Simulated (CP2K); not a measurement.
# F2 (fluorine): AM1

Aim: the vertical singlet–triplet gap of F2 (fluorine) at AM1, from 2 runs. 

The calculation is run with CP2K 2026.2.

7 further runs of the same task are left out: 5 that didn't finish, 2 set aside as unsound or not needed.

## 1. The molecule

F2 has 2 atoms, charge 0, and is taken as a singlet. As SMILES, `FF`. Geometry: relaxed at PBE0-D4/def2-TZVP.

Bond lengths: F1–F2 1.376 Å.

## 2. The energy at AM1

Contents of gas.inp:

```
&GLOBAL
  PROJECT_NAME gas
  RUN_TYPE ENERGY
  PRINT_LEVEL MEDIUM
&END
&FORCE_EVAL
  METHOD QS
  &DFT
    &QS
      METHOD AM1
      EPS_DEFAULT 1.0E-10
      &SE
        &COULOMB
          CUTOFF [angstrom] 50
          RC_RANGE [angstrom] 0
        &END
        &EXCHANGE
          CUTOFF [angstrom] 50
          RC_RANGE [angstrom] 0
        &END
      &END
    &END
    &POISSON
      PERIODIC NONE
      POISSON_SOLVER ANALYTIC
    &END
    &SCF
      SCF_GUESS ATOMIC
      EPS_SCF 1.0E-07
      MAX_SCF 150
      &DIAGONALIZATION
        ALGORITHM STANDARD
      &END
      &MIXING
        METHOD DIRECT_P_MIXING
        ALPHA 0.4
      &END
    &END
    &PRINT
      &MOMENTS
        PERIODIC F
        REFERENCE COM
        MAX_MOMENT 1
      &END
      &MO ON
        ENERGIES T
        OCCUPATION_NUMBERS T
        NDIGITS 6
        &EACH
          QS_SCF 0
        &END
        ADD_LAST NUMERIC
      &END
      &HIRSHFELD OFF
      &END
    &END
  &END
  &SUBSYS
    &CELL
      ABC 17.2 16.4 16.6
      PERIODIC NONE
    &END
    &COORD
      F     -0.583900     0.212400    -0.295000
      F      0.583900    -0.212400     0.295000
    &END
    &TOPOLOGY
      &CENTER_COORDINATES
      &END
    &END
  &END
&END
```

Started as:

```bash
OMP_NUM_THREADS=1 cp2k.psmp -i gas.inp -o gas.out
```

Output:

```text
CP2K| version string:                                       CP2K version 2026.2
[...]
 GLOBAL| Method name                                                        CP2K
[...]
 GLOBAL| Run type                                                         ENERGY
[...]
                             - Atoms:                                          2
[...]
                             - Spherical basis functions:                      8
[...]
 Number of electrons:                                                         14
[...]
     1 P_Mix/Diag. 0.40E+00    0.0     0.70659863       -34.1753860387 -3.42E+01
[...]
    11 DIIS/Diag.  0.23E-09    0.0     1.1588E-10       -35.5405762516 -2.61E-10
  *** SCF run converged in    11 steps ***
  Core-core repulsion energy [eV]:                            443.46141559592502
  Core Hamiltonian energy [eV]:                             -1606.46566927610684
  Two-electron integral energy [eV]:                          391.79198163098363
  Electronic energy [eV]:                                   -1410.56967846061525
  Total energy [eV]:                                         -967.10826286469023
  Atomic reference energy [eV]:                               966.21946172836260
  Heat of formation [kcal/mol]:                               -20.49624274124375
[...]
 SE_DIPOLE| Moment [Debye]         -0.00000000       0.00000000      -0.00000000
 SE_DIPOLE| Derivative [a.u.]       0.00000000       0.00000000       0.00000000
 ENERGY| Total FORCE_EVAL ( QS ) energy [hartree]            -35.540576251570378
[...]
```

It took 0.26 s on 1 thread of Arm Neoverse V1, shared host.

## 3. The triplet, same level

Contents of run.inp:

```
&GLOBAL
  PROJECT_NAME run
  RUN_TYPE ENERGY
  PRINT_LEVEL MEDIUM
&END

&FORCE_EVAL
  METHOD QS
  &DFT
    CHARGE 0
    MULTIPLICITY 3
    UKS T
    &QS
      METHOD AM1
      EPS_DEFAULT 1.0E-10
      &SE
        &COULOMB
          CUTOFF [angstrom] 50
          RC_RANGE [angstrom] 0
        &END
        &EXCHANGE
          CUTOFF [angstrom] 50
          RC_RANGE [angstrom] 0
        &END
      &END
    &END
    &POISSON
      PERIODIC NONE
      POISSON_SOLVER ANALYTIC
    &END
    &SCF
      SCF_GUESS ATOMIC
      EPS_SCF 1.0E-07
      MAX_SCF 150
      &DIAGONALIZATION
        ALGORITHM STANDARD
      &END
      &MIXING
        METHOD DIRECT_P_MIXING
        ALPHA 0.4
      &END
    &END
    ! extra output
    &PRINT
      &MOMENTS
        PERIODIC F
        REFERENCE COM
        MAX_MOMENT 1
      &END
      &MO ON
        ENERGIES T
        OCCUPATION_NUMBERS T
        NDIGITS 6
        &EACH
          QS_SCF 0
        &END
        ADD_LAST NUMERIC
      &END
      &HIRSHFELD OFF
      &END
    &END
  &END
  &SUBSYS
    &CELL
      ABC [angstrom] 17.2 16.4 16.6
      PERIODIC NONE
    &END
    &COORD
      F     -0.583900     0.212400    -0.295000
      F      0.583900    -0.212400     0.295000
    &END
    &TOPOLOGY
      &CENTER_COORDINATES
      &END
    &END
  &END
&END
```

Started as:

```bash
OMP_NUM_THREADS=1 cp2k.psmp -i run.inp -o run.out
```

Output:

```text
CP2K| version string:                                       CP2K version 2026.2
[...]
 GLOBAL| Method name                                                        CP2K
[...]
 GLOBAL| Run type                                                         ENERGY
[...]
                             - Atoms:                                          2
[...]
                             - Spherical basis functions:                      8
[...]
 Number of electrons:                                                          8
[...]
     1 P_Mix/Diag. 0.40E+00    0.0     0.35817809       -34.1753860387 -3.42E+01
[...]
    10 DIIS/Diag.  0.32E-15    0.0     8.8818E-16       -35.4220848530 -6.49E-08
  *** SCF run converged in    10 steps ***
  Core-core repulsion energy [eV]:                            443.46141559592502
  Core Hamiltonian energy [eV]:                             -1601.67344048348446
  Two-electron integral energy [eV]:                          388.65615390605916
  Electronic energy [eV]:                                   -1407.34536353045496
  Total energy [eV]:                                         -963.88394793452983
  Atomic reference energy [eV]:                               966.21946172836260
  Heat of formation [kcal/mol]:                                53.85823182191876
[...]
 SE_DIPOLE| Moment [Debye]          0.00000000       0.00000000      -0.00000000
 SE_DIPOLE| Derivative [a.u.]       0.00000000       0.00000000       0.00000000
 ENERGY| Total FORCE_EVAL ( QS ) energy [hartree]            -35.422084853001408
[...]
```

It took 0.26 s on 1 thread of Arm Neoverse V1, shared host.

## 4. Summary of results

Level: AM1.

```
                                        quantity           value
                           singlet: total energy    -35.54058 Eh
                          singlet: dipole moment          0.00 D
                            singlet: HOMO energy       -14.10 eV
                      singlet: heat of formation  -20.5 kcal/mol
                           triplet: total energy    -35.42208 Eh
                          triplet: dipole moment          0.00 D
     triplet: HOMO energy (highest over α and β)       -10.91 eV
                      triplet: heat of formation   53.9 kcal/mol
vertical energy of the triplet above the singlet        3.224 eV
```

**Reading.** At this shape the triplet lies 3.22 eV (311 kJ/mol) above the singlet.
